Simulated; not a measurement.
System: rock-salt LiI. Method: rVV10 (plane waves, PAW).

Input:

Input:
```yaml
crystal:
  lattice:
    - [0.0, 3.0373048753, 3.0373048753]
    - [3.0373048753, 0.0, 3.0373048753]
    - [3.0373048753, 3.0373048753, 0.0]
  atoms:
    - { symbol: Li, position: [0.0, 0.0, 0.0] }
    - { symbol: I, position: [0.5, 0.5, 0.5] }
basis:
  ecutwfc: 520
  ecutrho_ratio: 4
  xc_grid: 2
kpoints:
  mp_grid: { grid: [10, 10, 10] }
hamiltonian:
  xc: { exchange: rpw86, correlation: pbe }
  dispersion: rvv10
  pseudopotentials: { kind: paw }
scf:
  occupations: { method: fermi_dirac, width: 0.01 }
  convergence: { dr2_threshold: 0.0000000002 }
output:
  forces: true
  stress: true
  eigenvalues: true
```

The run printed, among other lines:

```
Crystal: 2 atoms, lattice volume = 56.040 Å³
Basis set: ecut = 520 eV, 1459 PW (Γ), exchange–correlation on 64×64×64 points (8 copies of the dense FFT grid, shifted against one another)
Bands: 14, of which v1, the nominal top of the filled ones, is band 10 counted from 1 (9 counted from 0)
Symmetry: 48 space group operations
Space group: Fm-3m (ITA 225), of the structure as read, at distance tolerance 3.8e-5 Å
k-points: 47 of 1000
Functional: x = rpw86, c = pbe(β = 0.06672455060314922) + rvv10(b = 6.3, C = 0.0093)
SCF iter   1: F=—  HF=-7768.730672 eV  |F-HF|=—  |Δ(HF+E_count)|=         —  Δρ=3.29e-3  dr2=1.19e-2
SCF iter   2: F=—  HF=-7768.727107 eV  |F-HF|=—  |Δ(HF+E_count)|=   3.56e-3  Δρ=1.06e-3  dr2=4.59e-4
  ...
SCF iter   6: F=—  HF=-7768.727869 eV  |F-HF|=—  |Δ(HF+E_count)|=   7.48e-8  Δρ=9.15e-7  dr2=5.07e-10
SCF iter   7: F=-7768.727869 eV  HF=-7768.727869 eV  |F-HF|=1.80e-10  |Δ(HF+E_count)|=   2.03e-9  Δρ=1.84e-7  dr2=1.02e-11
SCF 1 converged in 7 iterations: F = -7768.727869 eV  dr2 = 1.02e-11
SCF converged after 7 iterations
Free energy (F): -7768.727869 eV
Internal energy: -7768.727869 eV  (E = F + TS)
E sigma→0 (E₀):  -7768.727869 eV
Fermi energy:    5.830233 eV
--- Forces (eV/Å), atoms counted from 1 ---
  atom   1  Li    -0.00000000     0.00000000    -0.00000000
  atom   2  I      0.00000000    -0.00000000     0.00000000
--- Stress (GPa, compression-positive) ---
       -0.822437       0.000000      -0.000000
       -0.000000      -0.822437      -0.000000
       -0.000000       0.000000      -0.822437
  P = ⅓ Tr σ = -0.8224 GPa (-8.224 kbar)
```

The cell is one volume of an energy–volume scan, off the minimum.

The PAW data were made under PBE.

Cost on a shared machine: very roughly 4 core-seconds.
